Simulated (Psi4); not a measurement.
**C2H6S2 (dimethyl disulfide): B2PLYP/cc-pVDZ (density fitting for correlation)**

What is the vertical singlet–triplet gap of C2H6S2 (dimethyl disulfide) at B2PLYP/cc-pVDZ (density fitting for correlation)? 

Program for the calculation: Psi4 1.11.

2 further runs of the same task are left out: 2 set aside as unsound or not needed.

## (1) The system as given

C2H6S2: 10 atoms, total charge 0, spin state singlet. SMILES: `CSSC`. The coordinates come from a PBE0-D4/def2-TZVP relaxation. This is one conformer, not always the lowest.

Bond lengths: C1–S2 1.805 Å, S2–S3 2.027 Å, S3–C4 1.805 Å, C1–H5 1.090 Å, C1–H6 1.089 Å, C1–H7 1.093 Å, C4–H8 1.093 Å, C4–H9 1.090 Å, C4–H10 1.089 Å. Some angles: C1–S2–S3 103.4°, S2–S3–C4 103.4°, S2–C1–H5 111.3°, S2–C1–H6 110.5°, S2–C1–H7 106.2°, S3–C4–H8 106.2°, S3–C4–H9 111.3°, S3–C4–H10 110.6°, H5–C1–H6 110.3°, H5–C1–H7 109.0°.

## (2) The energy at B2PLYP/cc-pVDZ (density fitting for correlation)

File job.in:

```
memory 1.6 GB

molecule {
  C     -1.051300     1.501800    -0.317200
  S      0.740400     1.356700    -0.153900
  S      0.967800    -0.119700     1.216900
  C      0.915200    -1.624600     0.221900
  H     -1.485400     0.595200    -0.738400
  H     -1.506100     1.726500     0.646700
  H     -1.228700     2.332500    -1.004300
  H      1.095800    -2.452600     0.911400
  H     -0.061400    -1.758100    -0.243200
  H      1.696600    -1.608900    -0.536800
  symmetry c1
}

set {
  basis cc-pVDZ
  puream true
  e_convergence 1e-09
  d_convergence 1e-08
  scf_type pk
  dft_radial_points 99
  dft_spherical_points 590
  num_frozen_docc 12
}

E = energy("b2plyp")
```

Run with:

```bash
$ psi4 job.in job.out -n 1
```

job.out:

```text
[...]
  Running in c1 symmetry.
[...]
  Nuclear repulsion =  223.208564869706038
[...]
  Multiplicity = 1
[...]
  Nalpha       = 25
  Nbeta        = 25
[...]
    Number of basis functions: 94
[...]
   @RKS iter   1:  -875.49976666995178   -3.05401e-01   5.42792e-03 ADIIS/DIIS
[...]
   @RKS iter  11:  -875.64278273378602   -4.09273e-12   3.77294e-09 DIIS
[...]
    Orbital Energies [Eh]
    ---------------------
    Doubly Occupied:
       1A    -90.175223     2A    -90.175219     3A    -10.652203
       4A    -10.652202     5A     -8.372084     6A     -8.371985
       7A     -6.219378     8A     -6.219061     9A     -6.215625
      10A     -6.215553    11A     -6.210593    12A     -6.210590
      13A     -0.937467    14A     -0.862830    15A     -0.770954
      16A     -0.666398    17A     -0.517479    18A     -0.504028
      19A     -0.502578    20A     -0.486323    21A     -0.454349
      22A     -0.412800    23A     -0.367222    24A     -0.287157
      25A     -0.280157
[...]
  @RKS Final Energy:  -875.64278273378602
   => Energetics <=
    Nuclear Repulsion Energy =            223.2085648697060378
    One-Electron Energy =               -1650.2299488264206957
    Two-Electron Energy =                 582.1624209305435897
    DFT Exchange-Correlation Energy =     -30.7838197076150131
    Empirical Dispersion Energy =           0.0000000000000000
    VV10 Nonlocal Energy =                  0.0000000000000000
    Total Energy =                       -875.6427827337860208
[...]
 Multipole Moments:
 ------------------------------------------------------------------------------------
     Multipole            Electronic (a.u.)      Nuclear  (a.u.)        Total (a.u.)
 ------------------------------------------------------------------------------------
 L = 1.  Multiply by 2.5417464519 to convert [e a0] to [Debye]
 Dipole X            :          3.8777402           -4.4607244           -0.5829841
 Dipole Y            :          2.8590845           -3.2889335           -0.4298490
 Dipole Z            :          2.4352524           -2.8013943           -0.3661419
 Magnitude           :                                                    0.8116037
[...]
```

Wall time 40 s (1 thread of Intel Xeon Platinum 8375C at 2.90GHz (Ice Lake), shared host); peak memory 0.92 GiB.

## (3) The triplet at the same level

File job.json:

```json
{
  "schema_name": "qcschema_input",
  "schema_version": 1,
  "molecule": {
    "schema_name": "qcschema_molecule",
    "schema_version": 2,
    "symbols": ["C", "S", "S", "C", "H", "H", "H", "H", "H", "H"],
    "geometry": [-1.98666907, 2.83799069, -0.59942113, 1.39915322, 2.56379143, -0.29082885, 1.82887694, -0.22620022, 2.29960772, 1.72947735, -3.07004906, 0.41933023, -2.80699919, 1.12476499, -1.39537377, -2.84611652, 3.26261215, 1.22208588, -2.32190649, 4.40778619, -1.89785195, 2.07076189, -4.63474229, 1.72229639, -0.11602918, -3.3223275, -0.45958139, 3.20610934, -3.04038036, -1.01440498],
    "molecular_charge": 0,
    "molecular_multiplicity": 3,
    "fix_symmetry": "c1"
  },
  "driver": "energy",
  "model": {
    "method": "b2plyp",
    "basis": "cc-pVDZ"
  },
  "keywords": {
    "reference": "uks",
    "puream": true,
    "e_convergence": 1e-09,
    "d_convergence": 1e-08,
    "scf_type": "pk",
    "dft_radial_points": 99,
    "dft_spherical_points": 590,
    "num_frozen_docc": 12,
    "maxiter": 100
  }
}
```

Run with:

```bash
$ psi4 --qcschema job.json -n 1 --memory 1600MB
```

stdout:

```text
[...]
  Running in c1 symmetry.
[...]
  Nuclear repulsion =  223.208565161918358
[...]
  Multiplicity = 3
[...]
  Nalpha       = 26
  Nbeta        = 24
[...]
    Number of basis functions: 94
[...]
   @UKS iter   1:  -875.33159987553404   -1.37234e-01   5.32329e-03 DIIS/ADIIS
[...]
   @UKS iter  28:  -875.47489306213083    8.63338e-10   4.96223e-09 DIIS
[...]
   @S^2 Observed:                2.014224705E+00
[...]
    Orbital Energies [Eh]
    ---------------------
    Alpha Occupied:
       1A    -90.166428     2A    -90.165626     3A    -10.657655
       4A    -10.657512     5A     -8.366866     6A     -8.366116
       7A     -6.215540     8A     -6.214736     9A     -6.211124
      10A     -6.210353    11A     -6.206836    12A     -6.206087
      13A     -0.953397    14A     -0.873403    15A     -0.779037
      16A     -0.690856    17A     -0.527488    18A     -0.513301
      19A     -0.512843    20A     -0.489701    21A     -0.462661
      22A     -0.427891    23A     -0.386602    24A     -0.315529
      25A     -0.307597    26A     -0.113903
    Alpha Virtual:
[...]
  @UKS Final Energy:  -875.47489306213083
   => Energetics <=
    Nuclear Repulsion Energy =            223.2085651619183579
    One-Electron Energy =               -1650.2370022685354343
    Two-Electron Energy =                 582.3454191010855538
    DFT Exchange-Correlation Energy =     -30.7918750565992916
    Empirical Dispersion Energy =           0.0000000000000000
    VV10 Nonlocal Energy =                  0.0000000000000000
    Total Energy =                       -875.4748930621308318
[...]
 Multipole Moments:
 ------------------------------------------------------------------------------------
     Multipole            Electronic (a.u.)      Nuclear  (a.u.)        Total (a.u.)
 ------------------------------------------------------------------------------------
 L = 1.  Multiply by 2.5417464519 to convert [e a0] to [Debye]
 Dipole X            :          3.7700156           -4.4607244           -0.6907087
 Dipole Y            :          2.7845288           -3.2889335           -0.5044047
 Dipole Z            :          2.3650877           -2.8013943           -0.4363066
 Magnitude           :                                                    0.9601386
[...]
```

The result, in JSON:

```text
{
 "driver": "energy",
 "model": {
  "method": "b2plyp",
  "basis": "cc-pVDZ"
 },
 "success": true,
 "return_result": -875.6614722880306,
 "properties": {
  "calcinfo_nbasis": 94,
  "calcinfo_nmo": 94,
  "calcinfo_nalpha": 26,
  "calcinfo_nbeta": 24,
  "calcinfo_natom": 10,
  "nuclear_repulsion_energy": 223.20856516191833,
  "return_energy": -875.6614722880306,
  "scf_one_electron_energy": -1650.2370022685354,
  "scf_two_electron_energy": 582.3454191010856,
  "scf_xc_energy": -30.79187505659929,
  "scf_dipole_moment": [-0.6907087415938555, -0.5044046503904731, -0.4363066392067667],
  "scf_total_energy": -875.4748930621308,
  "scf_iterations": 28
 }
}
```

Wall time 1.8 min (1 thread of Intel Xeon Platinum 8375C at 2.90GHz (Ice Lake), shared host); peak memory 0.92 GiB.

## (4) Results

At B2PLYP/cc-pVDZ (density fitting for correlation), 12 core orbitals frozen:

| quantity | value |
| --- | --- |
| singlet: total energy | -875.82796 Eh |
| singlet: HOMO energy (SCF part's orbitals) | -7.62 eV |
| singlet: LUMO energy (SCF part's orbitals) | 1.64 eV |
| singlet: HOMO–LUMO gap (SCF part's orbitals) | 9.26 eV |
| triplet: total energy | -875.66147 Eh |
| triplet: HOMO energy (SCF part's orbitals) (highest over α and β) | -3.10 eV |
| triplet: LUMO energy (SCF part's orbitals) (lowest over α and β) | -2.92 eV |
| triplet: ⟨S²⟩ | 2.014 |
| vertical energy of the triplet above the singlet | 4.530 eV |

**Reading.** At this shape the triplet lies 4.53 eV (104 kcal/mol) above the singlet.
